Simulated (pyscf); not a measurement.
## Routes from H₃Si–PH₂ (SMILES [SiH3]P)

Candidate steps break at most two bonds and form at most two. Each was searched with GFN2-xTB (tblite) first. Single points on ωB97X-D3(BJ)/def2-SVP structures (PySCF, gas phase). Energies: ωB97M-D3(BJ)/def2-TZVP, kcal/mol, from the reactant's lowest minimum found, singlet surface; ΔG‡ with ideal gas, 1 atm, RRHO with modes under 100 cm⁻¹ raised to 100, one conformer, R ln 2 for chiral ones without a mode under 150 cm⁻¹.

| products | type | ΔE‡ | ΔE | ΔG‡ 298 K | ΔG‡ 900 K | ν‡ (cm⁻¹) |
|---|---|---|---|---|---|---|
| PH₃ + SiH₂ [singlet] | 1,1-elimination | 55.4 | +58.9 | – | – | 697i |
| H₂Si=PH + H₂ | elimination | 68.0 | +40.0 | 65.7 | 66.5 | 1410i |

A dash marks a saddle under its separated products, where this table gives no free-energy barrier. Row 1: On the product side the descent ends in an adduct with a H–Si contact, 8.9 kcal/mol under the separated species and 2.5 kcal/mol under the saddle at ωB97X-D3(BJ)/def2-TZVP. 

Candidates for which no direct saddle was found, with how the search ended (this doesn't prove that none exists):
- :HSi–PH₂ + H₂: saddle found joins the same species on both sides

Plain bond fissions and candidates not yet searched are not listed, and one of them may be faster. Each barrier is that of the saddle found; lower ones may exist.
